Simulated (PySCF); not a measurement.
**CHS (thioformyl radical) at NEVPT2(3,3)/STO-6G**

Aim: the energy change on altering one bond length of CHS (thioformyl radical) at NEVPT2(3,3)/STO-6G, from 2 runs. The job is set up through a Python script.

The calculation is run with PySCF 2.14.0.

### 1 The structure to begin with

CHS has 3 atoms, charge 0, and is taken as a doublet. SMILES: `[CH]=S`. The coordinates come from a GFN2-xTB relaxation.

Bond lengths: C1–S2 1.564 Å, C1–H3 1.076 Å. Angles: S2–C1–H3 129.0°.

### 2 The energy at NEVPT2(3,3)/STO-6G

Contents of run.py:

```python
# [CH]=S
import numpy
from pyscf import gto, scf, mp, mcscf, mrpt

mol = gto.M(
    atom=[
    ('C', (-0.162530, 0.369280, -0.045900)),
    ('S', (1.131220, -0.233320, 0.594460)),
    ('H', (-0.968690, -0.135960, -0.548560)),
],
    max_memory=1860,
    basis='sto-6g',
    verbose=3,
    spin=1,
)

mf = scf.ROHF(mol)
mf.conv_tol = 1e-10
mf.kernel()
if not mf.converged:
    mf = mf.newton().run(mf.mo_coeff, mf.mo_occ)

pt = mp.MP2(scf.addons.convert_to_uhf(mf)).run()
noons, natorbs = mcscf.addons.make_natural_orbitals(pt)
print('natural occupations', numpy.round(noons[:40], 4))
cas = mcscf.CASSCF(mf, 3, 3)
cas.fix_spin_(ss=0.75)
cas.natorb = True
cas.kernel(natorbs)
e_pt2 = mrpt.NEVPT(cas).kernel()
energy = cas.e_tot + e_pt2
print('Final energy', energy)
```

On the command line:

```bash
$ OMP_NUM_THREADS=1 python run.py
```

What it wrote:

```text
converged SCF energy = -434.404733902628
E(UMP2) = -434.509278017924  E_corr = -0.104544115296855
E(SCS-UMP2) = -434.509120400517  E_corr = -0.104386497889043
natural occupations [2.     2.     2.     2.     2.     2.     1.9979 1.989  1.9767 1.9744
 1.9288 1.0192 0.075  0.027  0.0121]
CASSCF energy = -434.452120973838
CASCI E = -434.452120973838  E(CI) = -2.28204193986426  S^2 = 0.7500000
Sr    (-1)',   E = -0.00068853148403
Si    (+1)',   E = -0.00727638662734
Sijrs (0)  ,   E = -0.01963494140324
Sijr  (+1) ,   E = -0.00762496478632
Srsi  (-1) ,   E = -0.00143084906207
Srs   (-2) ,   E = -0.00013817475524
Sij   (+2) ,   E = -0.00123751490544
Sir   (0)' ,   E = -0.01903406279561
Nevpt2 Energy = -0.057065425819287
Final energy -434.50918639965727
```

Run time: 0.95 s. Hardware: 1 thread of Arm Neoverse V1, shared host; peak memory 0.12 GiB.

### 3 The distorted shape, same level

Contents of calc.py:

```python
import numpy
from pyscf import gto, scf, mp, mcscf, mrpt

molecule = gto.M(
    atom='''
C      0.804897     0.975590     0.557314
S      2.098647     0.372990     1.197674
H     -0.968690    -0.135960    -0.548560
''',
    max_memory=1860,
    basis='sto-6g',
    spin=1,
    verbose=3,
)

mf = scf.ROHF(molecule)
mf.conv_tol = 1e-10
mf.kernel()
if not mf.converged:
    mf = mf.newton().run(mf.mo_coeff, mf.mo_occ)

pt = mp.MP2(scf.addons.convert_to_uhf(mf)).run()
noons, natorbs = mcscf.addons.make_natural_orbitals(pt)
print('natural occupations', numpy.round(noons[:40], 4))
cas = mcscf.CASSCF(mf, 3, 3)
cas.fix_spin_(ss=0.75)
cas.natorb = True
cas.kernel(natorbs)
e_pt2 = mrpt.NEVPT(cas).kernel()
e_final = cas.e_tot + e_pt2
print('Final energy', e_final)
```

On the command line:

```bash
$ OMP_NUM_THREADS=1 python calc.py
```

What it wrote:

```text
converged SCF energy = -434.300477290683
E(UMP2) = -434.429425702045  E_corr = -0.128948411361783
E(SCS-UMP2) = -434.425559551538  E_corr = -0.125082260855238
natural occupations [2.     2.     2.     2.     2.     2.     1.9981 1.9857 1.9673 1.935
 1.9338 1.0005 0.0737 0.0721 0.0338]
CASSCF energy = -434.330724486561
CASCI E = -434.330724486561  E(CI) = -1.96211838670553  S^2 = 0.7500000
Sr    (-1)',   E = -0.00002891470155
Si    (+1)',   E = -0.00034472494861
Sijrs (0)  ,   E = -0.04327121337169
Sijr  (+1) ,   E = -0.00078948871779
Srsi  (-1) ,   E = -0.00012793099216
Srs   (-2) ,   E = -0.00016282180803
Sij   (+2) ,   E = -0.00277880984446
Sir   (0)' ,   E = -0.04023338082319
Nevpt2 Energy = -0.087737285207471
Final energy -434.4184617717687
```

Wall time 0.94 s (1 thread of Arm Neoverse V1, shared host); peak memory 0.12 GiB.

### 4 Outcome


| quantity | value |
| --- | --- |
| first shape: total energy | -434.50919 Eh |
| first shape: dipole moment (Hartree–Fock density) | 0.82 D |
| distorted shape: total energy | -434.41846 Eh |
| distorted shape: dipole moment (Hartree–Fock density) | 0.88 D |
| energy change with the C1–H3 bond stretched from 1.076 to 2.367 Å | 2.469 eV |

**Reading.** With the C1–H3 bond stretched from 1.076 to 2.367 Å the energy rises by 2.47 eV (57 kcal/mol). The first shape isn't relaxed at this level, so the change isn't measured from a minimum. Mulliken charges (first shape) of the mean-field density run from -0.18 on C1 to +0.11 on S2. Mulliken charges (distorted shape) of the mean-field density run from -0.10 on C1 to +0.10 on S2.
